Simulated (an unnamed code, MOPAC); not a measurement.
Gas-phase reaction in SMILES: [CH2]C=C -> [CH]=CC

Wanted: isomerisation energy (enthalpy at 298 K), in kcal/mol. Conventions: LANL2DZ all-electron up to Ne; no dispersion term unless named; non-relativistic; spin-orbit terms left out; open shells spin-unrestricted. Ab initio and DFT rows: single points at B3LYP-D3(BJ) geometries (unnamed code), with unscaled harmonic terms from B3LYP/6-31G* at its own minima. Semi-empirical rows: MOPAC heats of formation at their own minima for 298 K.

| species | coefficient | E at B3LYP/LANL2DZ (unnamed code), Eh | E at PBE0/def2-TZVPD (unnamed code), Eh | H(298 K) - E, kcal/mol | heat of formation at MNDO (MOPAC), kcal/mol |
|---|---|---|---|---|---|
| [CH2]C=C | -1 | -117.24517 | -117.15251 | 44.62 | 25.34 |
| [CH]=CC | +1 | -117.20333 | -117.11344 | 44.62 | 48.52 |

 1 Eh = 627.5095 kcal/mol.

**Question.** Work the quantity out at each level.

**Answer.** 
- B3LYP/LANL2DZ: the sum of coefficient times E is 0.04184 Eh, or 26.25 kcal/mol; the thermal terms add 0.00. Result: 26.3 kcal/mol.
- PBE0/def2-TZVPD: the sum of coefficient times E is 0.03907 Eh, or 24.52 kcal/mol; the thermal terms add 0.00. Result: 24.5 kcal/mol.
- MNDO: the sum of coefficient times heat of formation is 23.18 kcal/mol; it needs no thermal term.
